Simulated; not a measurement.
Input file:

```yaml
crystal:
  periodic: [false, false, false]
  atoms:
    - {symbol: Si, position_ang: [0.000000, 0.000000, 0.000000]}
    - {symbol: P, position_ang: [0.000000, 0.000000, 2.756000]}
basis:
  gaussian: {orbitals: 6-31G}
total_charge: 1
magnetization: {spin_polarized: true, initial_magnetization: 0}
correlation: {method: ccsdt_q_b, electrons: outside_noble_gas}
```

```sh
$ dft run in.yaml --threads 1 --pin off --events-out ev --progress --plain --max-ram 2393MiB
```

Q: Roughly how long does this take on 1 thread of AMD EPYC 9R45, shared host, and how much host memory?

A: 8 s wall and 0.15 GiB.

```
492 factors; integrals over basis functions are off by at most 3.8e-8 eV
mean field evaluation 1: about -17118.4758 eV, gradient 1.1e1 eV
mean field evaluation 2: about -17118.4775 eV, gradient 1.1e1 eV
mean field evaluation 4: about -17120.3265 eV, gradient 9.2e-1 eV
mean field evaluation 8: about -17120.4115 eV, gradient 1.8e-2 eV
mean field evaluation 16: about -17120.4624 eV, gradient 3.5e-1 eV
mean field evaluation 32: about -17121.6030 eV, gradient 2.3e-2 eV
mean field evaluation 64: about -17121.6019 eV, gradient 3.3e-2 eV
mean field evaluation 96: about -17121.9758 eV, gradient 2.0e-6 eV
mean field evaluation 128: about -17121.6019 eV, gradient 5.8e-2 eV
mean field evaluation 160: about -17121.2432 eV, gradient 5.8e0 eV
...
cycle  19  -3.19898164 eV  change   -2.1e-4 eV  update   2.1e-4
cycle  20  -3.19904608 eV  change   -6.4e-5 eV  update   1.1e-4
cycle  21  -3.19907069 eV  change   -2.5e-5 eV  update   5.6e-5
cycle  22  -3.19906035 eV  change    1.0e-5 eV  update   2.7e-5
cycle  23  -3.19906084 eV  change   -4.9e-7 eV  update   1.4e-5
cycle  24  -3.19905234 eV  change    8.5e-6 eV  update   8.1e-6
cycle  25  -3.19904744 eV  change    4.9e-6 eV  update   4.5e-6
cycle  26  -3.19905156 eV  change   -4.1e-6 eV  update   3.0e-6
cycle  27  -3.19905206 eV  change   -5.0e-7 eV  update   1.3e-6
cycle  28  -3.19905262 eV  change   -5.6e-7 eV  update   7.1e-7
perturbative correction -0.02681640 eV, -0.0009854844 hartree
WARN: the results are in doubt because among natural orbitals full CI differs from the method by +0.872 eV
Total energy: -17124.77112766 eV, -629.3237313546 hartree
In doubt: among natural orbitals full CI differs from the method by +0.872 eV
```
